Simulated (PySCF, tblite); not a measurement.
# C2H4O: diradical character, part 4 of 4

tblite 0.8.0 and PySCF 2.14.0. Atoms count from 0. Earlier steps stand in the parts before.

## 20. Diradical character: CASSCF and SC-NEVPT2/def2-TZVP (2,2), other SCF options, geometry of multiplicity 1

Job settings and geometry (Å):

```
{"job": {"kind": "cas", "basis": "def2-TZVP", "active": "natural", "max": 8, "scf": {"max_cycle": 99}, "max_cycle": 30}, "charge": 0, "high_spin_multiplicity": 3}
C      1.432151     0.140612     0.437742
O      1.161333     0.055945     0.174188
C     -0.834057    -0.008472    -0.043429
H      2.384148    -0.042698    -0.132465
H     -0.873896     0.297289     1.011702
H     -1.326622    -0.978695    -0.194988
H     -1.304479     0.743383    -0.691944
```

With the program's defaults for keys left out, this is: CASSCF and SC-NEVPT2/def2-TZVP spin states, gas phase.

Log:

```text
start orbitals: natural orbitals of the high-spin HF determinant (converged)
active space: 2 electrons in 2 orbitals, 11 closed; orbitals optimised for multiplicities 3 1
macro   0  E = -141.3549909878  dE =  0.000e+00  |g| = 2.054e-01
macro   1  E = -141.3609576623  dE = -5.967e-03  |g| = 7.706e-02
macro   2  E = -141.3623491254  dE = -1.391e-03  |g| = 3.538e-02
macro   3  E = -141.3625730014  dE = -2.239e-04  |g| = 1.464e-02
macro   4  E = -141.3626573927  dE = -8.439e-05  |g| = 9.069e-03
macro   5  E = -141.3626881191  dE = -3.073e-05  |g| = 8.116e-03
macro   6  E = -141.3627453336  dE = -5.721e-05  |g| = 8.623e-03
macro   7  E = -141.3627922995  dE = -4.697e-05  |g| = 8.177e-03
macro   8  E = -141.3628442123  dE = -5.191e-05  |g| = 6.207e-03
macro   9  E = -141.3628917988  dE = -4.759e-05  |g| = 6.252e-03
macro  10  E = -141.3629254213  dE = -3.362e-05  |g| = 1.464e-02
macro  11  E = -141.3629547095  dE = -2.929e-05  |g| = 6.877e-03
macro  12  E = -141.3629699539  dE = -1.524e-05  |g| = 4.674e-03
macro  13  E = -141.3629775165  dE = -7.563e-06  |g| = 2.225e-03
macro  14  E = -141.3629787776  dE = -1.261e-06  |g| = 1.168e-03
macro  15  E = -141.3629793214  dE = -5.438e-07  |g| = 5.829e-04
macro  16  E = -141.3629796208  dE = -2.994e-07  |g| = 3.027e-04
macro  17  E = -141.3629796603  dE = -3.947e-08  |g| = 2.297e-04
CASSCF converged, mean energy = -141.3629796603
2S+1 = 3  root 0  E(CAS) = -141.35055884  E(NEVPT2) = -141.83778727  occupations 1.000 1.000
2S+1 = 1  root 0  E(CAS) = -141.37540048  E(NEVPT2) = -141.87379424  occupations 1.920 0.080
2S+1 = 1  root 1  E(CAS) = -141.27034140  E(NEVPT2) = -141.80499781  occupations 1.696 0.304
2S+1 = 1  root 2  E(CAS) = -140.91612788  E(NEVPT2) = -141.67562688  occupations 1.994 0.006
D(spin-spin) = 0.4946 cm-1, E/D = 0.130
D(spin-orbit) = -0.0045 cm-1, D(total) = 0.4901 cm-1, E/D = 0.131
```

It took 5.1 s on 1 thread of Arm Neoverse N1, shared host; peak memory 0.37 GiB.

What is wrong: the input is at fault (atoms too close), so its values are no properties of the molecule.

## 21. The levels compared

J for H = −2J S1·S2; the gap is low spin less high spin (projected; unprojected where the broken-symmetry state collapsed; or NEVPT2):

```
step                                 level                    geometry  J (cm⁻¹)  gap (kcal/mol)   time
   5  CASSCF and SC-NEVPT2/def2-TZVP (2,2)  geometry of multiplicity 3      2138            12.2  4.5 s
   7                          HF/def2-TZVP  geometry of multiplicity 3      3461            19.9  3.1 s
   8                        BP86/def2-TZVP  geometry of multiplicity 3      1568             9.0   16 s
   9                   BHandHLYP/def2-TZVP  geometry of multiplicity 3      1349             7.7   11 s
  11      BHandHLYP/def2-TZVP, X2C, grid 0  geometry of multiplicity 3      1367             7.8  6.5 s
  13  CASSCF and SC-NEVPT2/def2-TZVP (2,2)  geometry of multiplicity 1         –           -37.5  4.7 s
  16                        BP86/def2-TZVP  geometry of multiplicity 1         –           -36.9   15 s
  17                   BHandHLYP/def2-TZVP  geometry of multiplicity 1         –           -35.2   11 s
  19      BHandHLYP/def2-TZVP, X2C, grid 0  geometry of multiplicity 1         –           -35.2  6.5 s
```

CASSCF times leave out a start SCF that an earlier step had already made.

## 22. Results

This closing draws on all 4 parts.

| quantity | value |
| --- | --- |
| J (CASSCF) (step 5, CASSCF and SC-NEVPT2/def2-TZVP (2,2), geometry of multiplicity 3) | 2541 cm⁻¹ |
| J (NEVPT2) (step 5, CASSCF and SC-NEVPT2/def2-TZVP (2,2), geometry of multiplicity 3) | 2138 cm⁻¹ |
| low less high spin (NEVPT2) (step 5, CASSCF and SC-NEVPT2/def2-TZVP (2,2), geometry of multiplicity 3) | 12.2 kcal/mol |
| diradical index y0 (step 5, CASSCF and SC-NEVPT2/def2-TZVP (2,2), geometry of multiplicity 3) | 0.19 |
| J (geometry of multiplicity 3) | 1349 (BHandHLYP/def2-TZVP) to 3461 cm⁻¹ (HF/def2-TZVP) |
| relaxed multiplicity 1 less 3 (PBE0-D3(BJ)/def2-SVP, unprojected, ⟨S²⟩ 0.00 and 2.00) | -20.0 kcal/mol |
| runs | 0 failed, 2 ended on unsound input |

In words: Step 6 is set aside for J and the spin gap: the orbitals were optimised for multiplicity 1 alone, so the other state lies too high. Step 15 is set aside for J and the spin gap: the broken-symmetry state has ⟨S²⟩ 0.21 where antiparallel sites give about 1.0, so the electrons meant to stay apart are largely paired. The spin gap (geometry of multiplicity 3) runs from 7.7 to 19.9 kcal/mol over the levels; with a spread this wide they need not describe the same pair of states. The levels (geometry of multiplicity 3) with a meaningful J put the high-spin state lower (ferromagnetic coupling), from 1349 to 3461 cm⁻¹. In step 13 y0 is under 0.15: in the low-spin state the magnetic electrons pair up in one orbital, so J is a formal number and only the gap is given.
